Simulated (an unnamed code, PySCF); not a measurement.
Gas-phase reaction (SMILES): ClC(Cl)C(Cl)Cl + 5 [H][H] (H2) -> 2 C (CH4) + 4 Cl (HCl); energy of full hydrogenation.

Structures are relaxed separately at B3LYP-D3(BJ)/def2-TZVP in the unnamed code, one conformer each, not searched for the lowest. Valence correlation only, unless marked. No spin-orbit coupling. Non-relativistic. Basis-set limits of correlation are two-point, X^-3; Hartree-Fock from the larger set. The bracket is a focal-point correction in the basis named. Thermal terms are rigid-rotor harmonic-oscillator values from B3LYP-D3(BJ) frequencies (PySCF) at 298.15 K and 1 atm. 1 Eh = 627.5095 kcal/mol.

```
species         E, RI-MP2/CBS(cc-pV(T+d)Z,cc-pV(Q+d)Z)+[CCSD(T)-MP2]/cc-pV(T+d)Z (unnamed code) (Eh)  E, wB97X-V/def2-TZVPD (unnamed code) (Eh)  H - E (Eh)  G - E (Eh)
--------------  ------------------------------------------------------------------------------  -----------------------------------  ----------  ----------
ClC(Cl)C(Cl)Cl                                                                     -1916.39447                          -1918.00279     0.04662     0.00615
[H][H] (H2)                                                                           -1.17529                             -1.17238     0.01336    -0.00144
C (CH4)                                                                              -40.46125                            -40.51531     0.04840     0.02728
Cl (HCl)                                                                            -460.37804                           -460.74931     0.01000    -0.01120
```

Q: Work out ΔE and ΔH, ΔG, ΔS and the equilibrium constant at 298.15 K at the first level, then ΔH at the second.

A: 
1. ΔE = [2×(-40.46125) + 4×(-460.37804)] - [(-1916.39447) + 5×(-1.17529)] = -0.16374 Eh = -102.7 kcal/mol at RI-MP2/CBS(cc-pV(T+d)Z,cc-pV(Q+d)Z)+[CCSD(T)-MP2]/cc-pV(T+d)Z.
2. The terms H - E add up to 0.02338 Eh, so ΔH = (-0.16374 + (0.02338))×627.5095 = -88.1 kcal/mol.
3. The terms G - E add up to 0.01081 Eh, so ΔG = -96.0 kcal/mol, and ΔS = (0.02338 - (0.01081))×627509.5/298.15 = 26.5 cal/(mol K).
4. log10 K = -ΔG/(RT ln 10) = 70.4, with RT ln 10 = 1.3642 kcal/mol.
5. At wB97X-V/def2-TZVPD the same steps give ΔE = -102.4 and ΔH = -87.7 kcal/mol, a shift of +0.4 from the first level.
6. Tabulated enthalpies of formation (ClC(Cl)C(Cl)Cl -35.7 kcal/mol, CRC Handbook; [H][H] (H2) 0.0 kcal/mol, zero by definition; C (CH4) -17.8 kcal/mol, ATcT 1.112; Cl (HCl) -22.0 kcal/mol, ATcT 1.112) give ΔH = -87.9, so the errors are -0.2 and +0.2 kcal/mol; the tables hold anharmonic motion, scalar relativity, and any other conformers, which both levels lack, and core correlation, which the frozen-core level lacks. G2/97 and CRC values are older and not checked against later work.
